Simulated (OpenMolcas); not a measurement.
# A workflow on SiH3 (silyl radical)

Wanted: a series of 9 runs (ROHF/6-31G, CASSCF(7,7)/6-31G, CASPT2(7,7)/6-31G, CASPT2[IPEA 0](7,7)/6-31G, SC-NEVPT2(7,7)/6-31G, PC-NEVPT2(7,7)/6-31G, MC-PDFT[tPBE](7,7)/6-31G, MRCI(7,7)/6-31G, and more) of SiH3 (silyl radical). 

The results are computed with OpenMolcas 26.06.

## 1. The molecule

SiH3: 4 atoms, total charge 0, spin state doublet. SMILES: `[SiH3]`. The Si1–H4 distance was set to 2.229 Å, away from the relaxed value. At this shape a bond of the SMILES string is far longer than usual.

Bond lengths: Si1–H2 1.486 Å, Si1–H3 1.486 Å. Angles: H2–Si1–H3 111.2°. A long bond or contact: Si1–H4 2.229 Å.

## 2. The energy at ROHF/6-31G (run 1)

Input file step1.inp:

```
* H3Si Hartree-Fock

&GATEWAY
 BasLib = $CurrDir
 BasisSet
 Si.6-31G....
 Si1 0.755137 -0.421994 0.263970 angstrom
 End of Basis
 BasisSet
 H.6-31G....
 H2 1.020507 0.270206 1.551900 angstrom
 H3 0.237317 -1.796744 0.488130 angstrom
 H4 -0.628890 0.763250 -1.019990 angstrom
 End of Basis

&SEWARD

&SCF
 UHF
 Spin = 2
 PrOrbitals = 1 1

&RASSCF
 FileOrb = $Project.UnaOrb
 Spin = 2
 Nactel = 1 0 0
 Inactive = 8
 Ras2 = 1
 OutOrbitals = Canonical
 OrbListing = Nothing
```

The basis set 6-31G is read from a file made from the Basis Set Exchange's data (not shown).

Launch:

```
export MOLCAS_MEM=1860
pymolcas step1.inp > step1.log
```

Output, shortened:

```text
--- Start Module: gateway ---
[...]
--- Stop Module: gateway /rc=_RC_ALL_IS_WELL_ ---
[...]
      Basis functions           19
[...]
--- Start Module: scf ---
[...]
       Convergence after  16 Iterations
[...]
::    Total SCF energy                               -290.4920181434
[...]
      Total spin, S                                     0.5013618755
[...]
--- Stop Module: scf /rc=_RC_ALL_IS_WELL_ ---
--- Start Module: rasscf ---
[...]
      Number of active orbitals                  1
[...]
      Spin quantum number                      0.5
[...]
      Active orbitals                            1
[...]
      Number of CSFs                             1
[...]
      Number of root(s) required                 1
[...]
      Convergence after  7 iterations
[...]
      printout of CI-coefficients larger than  0.05 for root  1
      energy=    -290.491425
      conf/sym  1     Coeff  Weight
             1  u   1.00000 1.00000
      Natural orbitals and occupation numbers for root  1
      sym 1:   1.000000
      ************************************************************************************************************************
      *                                                    Final results                                                     *
[...]
::    RASSCF root number  1 Total energy:   -290.49142521
[...]
      Total electronic charge=   17.000000
      Total            charge=   -0.000000
[...]
      Dipole Moment (debye):
      Origin of the operator (angstrom)=    0.7019   -0.4057    0.2714
                   X=  1.0604E+00               Y= -8.2329E-01               Z=  8.1890E-01           Total=  1.5725E+00
      Quadrupole Moment (debye*angstrom):
[...]
--- Stop Module: rasscf /rc=_RC_ALL_IS_WELL_ ---
[...]
```

Run time: 1.5 s. Hardware: 1 thread of Intel Xeon 6975P-C (Granite Rapids), shared host; peak memory 0.37 GiB.

## 3. The energy at CASSCF(7,7)/6-31G (run 2)

Input file step2.input:

```
* H3Si CASSCF
>>> EXPORT MOLCAS_PRINT=2

&GATEWAY
  BasLib=$CurrDir
  BasisSet
  Si.6-31G....
  Si1 0.755137 -0.421994 0.263970 angstrom
  End of Basis
  BasisSet
  H.6-31G....
  H2 1.020507 0.270206 1.551900 angstrom
  H3 0.237317 -1.796744 0.488130 angstrom
  H4 -0.628890 0.763250 -1.019990 angstrom
  End of Basis

&SEWARD

&RASSCF
  FileOrb=$CurrDir/step1.RasOrb
  Spin=2
  Nactel=7 0 0
  Inactive=5
  Ras2=7
  OrbListing=Nothing
  OrbAppear=Compact
```

The basis set 6-31G is read from a file made from the Basis Set Exchange's data (not shown).

Launch:

```
export MOLCAS_MEM=1860
pymolcas step2.input > step2.log
```

Output, shortened:

```text
--- Start Module: gateway ---
[...]
--- Stop Module: gateway /rc=_RC_ALL_IS_WELL_ ---
--- Start Module: seward ---
[...]
      Basis functions           19
--- Stop Module: seward /rc=_RC_ALL_IS_WELL_ ---
--- Start Module: rasscf ---
[...]
      Number of active orbitals                  7
[...]
      Spin quantum number                      0.5
[...]
      Active orbitals                            7
[...]
      Number of CSFs                           784
[...]
      Number of root(s) required                 1
[...]
      Convergence after 12 iterations
[...]
      printout of CI-coefficients larger than  0.05 for root  1
      energy=    -290.560967
      conf/sym  1111111     Coeff  Weight
             1  222u000   0.95113 0.90465
            17  2202u00   0.09274 0.00860
            53  22u0200  -0.08245 0.00680
            80  220u200   0.21815 0.04759
           110  202u020   0.06042 0.00365
           115  202u002   0.06163 0.00380
[...]
      Natural orbitals and occupation numbers for root  1
      sym 1:   1.980034   1.967055   1.870783   1.002077   0.127886   0.023555   0.028611
      ************************************************************************************************************************
      *                                                    Final results                                                     *
[...]
::    RASSCF root number  1 Total energy:   -290.56096699
[...]
      Total electronic charge=   17.000000
      Total            charge=   -0.000000
[...]
      Dipole Moment (debye):
      Origin of the operator (angstrom)=    0.7019   -0.4057    0.2714
                   X=  6.1279E-01               Y= -5.0243E-01               Z=  5.2505E-01           Total=  9.5058E-01
      Quadrupole Moment (debye*angstrom):
[...]
--- Stop Module: rasscf /rc=_RC_ALL_IS_WELL_ ---
[...]
```

Run time: 1.3 s. Hardware: 1 thread of Intel Xeon 6975P-C (Granite Rapids), shared host; peak memory 0.37 GiB.

Runs 3 to 8 aren't shown in full; the table further down has their settings and results.

## 4. A single-point energy at MRACPF(7,7)/6-31G (run 9)

Input file step9.inp:

```
* H3Si MR-ACPF

&GATEWAY
 BasLib=$CurrDir
 BasisSet
 Si.6-31G....
 Si1 0.755137 -0.421994 0.263970 angstrom
 End of Basis
 BasisSet
 H.6-31G....
 H2 1.020507 0.270206 1.551900 angstrom
 H3 0.237317 -1.796744 0.488130 angstrom
 H4 -0.628890 0.763250 -1.019990 angstrom
 End of Basis

&SEWARD

&RASSCF
 FileOrb=$CurrDir/step2.RasOrb
 Spin=2
 Nactel=7 0 0
 Inactive=5
 Ras2=7
 OrbListing=Nothing
 OrbAppear=Compact

&MOTRA
 LumOrb
 Frozen=5

&GUGA
 Electrons=7
 Spin=2
 Inactive=0
 Active=7
 CIAll=1

&MRCI
 ACPF
```

The basis set 6-31G is read from a file made from the Basis Set Exchange's data (not shown).

Launch:

```
export MOLCAS_MEM=1860
pymolcas step9.inp > step9.log
```

Output, shortened:

```text
--- Start Module: gateway ---
[...]
--- Stop Module: gateway /rc=_RC_ALL_IS_WELL_ ---
[...]
      Basis functions           19
[...]
      Number of active orbitals                  7
[...]
      Spin quantum number                      0.5
[...]
      Active orbitals                            7
[...]
      Number of CSFs                           784
[...]
      Number of root(s) required                 1
[...]
      Convergence after  6 iterations
[...]
      printout of CI-coefficients larger than  0.05 for root  1
      energy=    -290.560967
      conf/sym  1111111     Coeff  Weight
             1  222u000  -0.95112 0.90464
            17  2202u00  -0.09274 0.00860
            53  22u0200   0.08245 0.00680
            80  220u200  -0.21816 0.04759
           110  202u020  -0.06042 0.00365
           115  202u002  -0.06163 0.00380
[...]
      Natural orbitals and occupation numbers for root  1
      sym 1:   1.980032   1.967050   1.870771   1.002076   0.127897   0.023558   0.028615
      ************************************************************************************************************************
      *                                                    Final results                                                     *
[...]
::    RASSCF root number  1 Total energy:   -290.56096699
[...]
      Dipole Moment (debye):
      Origin of the operator (angstrom)=    0.7019   -0.4057    0.2714
                   X=  6.1267E-01               Y= -5.0227E-01               Z=  5.2482E-01           Total=  9.5030E-01
      Quadrupole Moment (debye*angstrom):
[...]
      *** WARNING: Default frozen orbitals is overwritten by user input.
      *** Default values:   2
[...]
--- Start Module: guga ---
[...]
--- Stop Module: guga /rc=_RC_ALL_IS_WELL_ ---
--- Start Module: mrci ---
[...]
       USE THE DEFAULT ACPF G-VALUE GFAC=  0.28571428571428570
[...]
      Total electronic charge=   17.000000
      Total            charge=    0.000000
[...]
  ACPF State   1     Total energy:   -290.57986206
[...]
--- Stop Module: mrci /rc=_RC_ALL_IS_WELL_ ---
[...]
```

Run time: 3.6 s. Hardware: 1 thread of Intel Xeon 6975P-C (Granite Rapids), shared host; peak memory 0.37 GiB.

## 5. The series

```tsv
run	level	active rule	inactive	energy (Eh)	dipole moment (D) of the reference	wall time
1	ROHF/6-31G	–	–	-290.491425	1.57	1.5 s
2	CASSCF(7,7)/6-31G	full valence	5	-290.560967	0.95	1.3 s
3	CASPT2(7,7)/6-31G	full valence	5	-290.575360	0.95	1.3 s
4	CASPT2[IPEA 0](7,7)/6-31G	full valence	5	-290.576127	0.95	1.3 s
5	SC-NEVPT2(7,7)/6-31G	full valence	5	-290.574117	0.95	1.4 s
6	PC-NEVPT2(7,7)/6-31G	full valence	5	-290.574467	0.95	1.5 s
7	MC-PDFT[tPBE](7,7)/6-31G	full valence	5	-290.956215	0.95	1.4 s
8	MRCI(7,7)/6-31G	full valence	5	-290.579665	0.95	4.2 s
9	MRACPF(7,7)/6-31G	full valence	5	-290.579862	0.95	3.6 s
```

## 6. Results

```
                                                quantity          value
                  run 9, MRACPF(7,7)/6-31G: total energy  -290.57986 Eh
run 9, MRACPF(7,7)/6-31G: dipole moment (CASSCF density)         0.95 D
```

What this shows: Below the ROHF energy at the same shape and in the same basis (6-31G): CASSCF(7,7) -69.5 mEh; CASPT2(7,7) -83.9 mEh; CASPT2[IPEA 0](7,7) -84.7 mEh; SC-NEVPT2(7,7) -82.7 mEh; PC-NEVPT2(7,7) -83.0 mEh; MRCI(7,7) -88.2 mEh. Active-space methods hold only the correlation inside their space unless a perturbation or CI step follows. All runs together took 18 s, the longest 4.2 s.
